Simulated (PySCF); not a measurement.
# Si2H4 (SMILES [SiH][SiH3]): levels of theory compared

We compute a comparison of 3 runs (USVWN5/STO-6G, UCCSDT/STO-6G, UCISD/STO-6G) of Si2H4. 

The results are computed with PySCF 2.14.0.

4 further runs of the same task are left out: 4 set aside as unsound or not needed.

## Step 1: The molecule

Si2H4 has 6 atoms, charge 0, and is taken as a triplet. As SMILES, `[SiH][SiH3]`. The Si2–H6 distance was set to 1.768 Å, away from the relaxed value.

Bond lengths: Si1–Si2 2.254 Å, Si1–H3 1.473 Å, Si2–H4 1.467 Å, Si2–H5 1.474 Å. Angles: Si1–Si2–H4 105.5°, Si1–Si2–H5 115.5°, Si2–Si1–H3 128.8°, H4–Si2–H5 107.9°. A long bond or contact: Si2–H6 1.768 Å.

## Step 2: The energy at USVWN5/STO-6G (run 1)

The input, job.py:

```python
from pyscf import gto, dft

mol = gto.M(
    atom='''
Si   0.404489  -1.745052   0.060257
Si  -0.218361   0.354098  -0.472753
H    1.509699  -2.186992   0.928667
H   -1.374761   0.206898  -1.363103
H    0.796689   1.156158  -1.178183
H   -0.708920   1.369020   0.889660
''',
    max_memory=1860,
    spin=2,
    basis='sto-6g',
    verbose=4,
)

calc0 = dft.UKS(mol, xc='svwn')
calc0.conv_tol = 1e-10
calc0.grids.level = 5
calc0.kernel()
if not calc0.converged:
    calc0 = calc0.newton().run(calc0.mo_coeff, calc0.mo_occ)

e_tot = calc0.e_tot
print('E = %.10f Eh' % e_tot)
```

The run is started by

```sh
OMP_NUM_THREADS=1 python job.py
```

Output:

```text
PySCF version 2.14.0

[... 57 lines left out ...]
WARN: HOMO -0.0909746695860851 >= LUMO -0.15246639814441
[... 42 lines left out ...]
converged SCF energy = -576.664551549367  <S^2> = 2.0018354  2S+1 = 3.0012233
E = -576.6645515494 Eh
```

Run time: 4.2 s. Hardware: 1 thread of Arm Neoverse V1, shared host; peak memory 0.15 GiB.

## Step 3: The energy at UCCSDT/STO-6G (run 2)

The input, input.py:

```python
from pyscf import gto, scf, cc

mol = gto.M(
    atom=[
    ('Si', (0.404489, -1.745052, 0.060257)),
    ('Si', (-0.218361, 0.354098, -0.472753)),
    ('H', (1.509699, -2.186992, 0.928667)),
    ('H', (-1.374761, 0.206898, -1.363103)),
    ('H', (0.796689, 1.156158, -1.178183)),
    ('H', (-0.708920, 1.369020, 0.889660)),
],
    spin=2,
    basis='sto-6g',
    max_memory=1860,
    charge=0,
    verbose=3,
)

mf = scf.UHF(mol)
mf.conv_tol = 1e-10
mf.kernel()
if not mf.converged:
    mf = mf.newton().run(mf.mo_coeff, mf.mo_occ)

mycc = cc.CCSDT(mf, frozen=10)
mycc.kernel()
e_final = mycc.e_tot
print('E(%s) = %.9f' % ('CCSDT', e_final))
```

The run is started by

```sh
OMP_NUM_THREADS=1 python input.py
```

Output:

```text
WARN: HOMO 0.0202631699837328 >= LUMO -0.0820405390421207

converged SCF energy = -577.973682605808  <S^2> = 2.0102035  2S+1 = 3.0067946
_make_eris_incore_UCCSDT

WARN: A large `blksize_v_aaa` is being used, which may cause large memory consumption
      for storing contraction intermediates. If memory is sufficient, consider using
      `pyscf.cc.uccsdt_highm.UCCSDT` instead.

WARN: A large `blksize_v_aab` is being used, which may cause large memory consumption
      for storing contraction intermediates. If memory is sufficient, consider using
      `pyscf.cc.uccsdt_highm.UCCSDT` instead.

UCCSDT converged
E(UCCSDT) = -578.0740139473419   E_corr = -0.1003313415339287
E_corr(same-spin) = -0.0026735032547486
E_corr(oppo-spin) = -0.0976578382791801
E(CCSDT) = -578.074013947
```

Run time: 2.4 s. Hardware: 1 thread of Arm Neoverse V1, shared host; peak memory 0.11 GiB.

## Step 4: A single-point energy at UCISD/STO-6G (run 3)

The input, calc.py:

```python
from pyscf import gto, scf, ci

system = gto.Mole()
system.atom = [
    ('Si', (0.404489, -1.745052, 0.060257)),
    ('Si', (-0.218361, 0.354098, -0.472753)),
    ('H', (1.509699, -2.186992, 0.928667)),
    ('H', (-1.374761, 0.206898, -1.363103)),
    ('H', (0.796689, 1.156158, -1.178183)),
    ('H', (-0.708920, 1.369020, 0.889660)),
]
system.charge = 0
system.max_memory = 1860
system.basis = 'sto-6g'
system.spin = 2
system.verbose = 3
system.build()

mf = scf.UHF(system)
mf.conv_tol = 1e-10
mf.kernel()
if not mf.converged:
    mf = mf.newton().run(mf.mo_coeff, mf.mo_occ)

cisd = ci.CISD(mf, frozen=10)
cisd.kernel()
e_tot = cisd.e_tot
print('E(%s) = %.9f' % ('CISD', e_tot))
```

The run is started by

```sh
OMP_NUM_THREADS=1 python calc.py
```

Output:

```text
WARN: HOMO 0.0202631699837328 >= LUMO -0.0820405390421207

converged SCF energy = -577.973682605808  <S^2> = 2.0102035  2S+1 = 3.0067946
E(UCISD) = -578.0672241060919  E_corr = -0.09354150028393216
E(CISD) = -578.067224106
```

Run time: 1.2 s. Hardware: 1 thread of Arm Neoverse V1, shared host; peak memory 0.1 GiB.

## Step 5: The series

| run | level | integration grid | frozen core orbitals | energy (Eh) | dipole moment (D) of the reference | HOMO energy (eV) | LUMO energy (eV) | wall time |
| --- | --- | --- | --- | --- | --- | --- | --- | --- |
| 1 | USVWN5/STO-6G | 5 | – | -576.664552 | 0.67 | -0.40 | -0.13 | 4.2 s |
| 2 | UCCSDT/STO-6G | – | 10 | -578.074014 | 1.09 | -5.27 | 6.13 | 2.4 s |
| 3 | UCISD/STO-6G | – | 10 | -578.067224 | 1.09 | -5.27 | 6.13 | 1.2 s |

## Step 6: What came out

| quantity | value |
| --- | --- |
| run 3: total energy | -578.06722 Eh |
| run 3: dipole moment (Hartree–Fock density) | 1.09 D |
| run 3: HOMO energy (Hartree–Fock orbitals) (highest over α and β) | -5.27 eV |
| run 3: LUMO energy (Hartree–Fock orbitals) (lowest over α and β) | 6.13 eV |
| run 3: correlation energy (10 core orbitals frozen) | -93.5 mEh |
| run 3: ⟨S²⟩ of the reference determinant | 2.010 |

What this shows: In runs 1, 2, 3 the basis is minimal, so the values are rough. All runs together took 7.8 s, the longest 4.2 s.
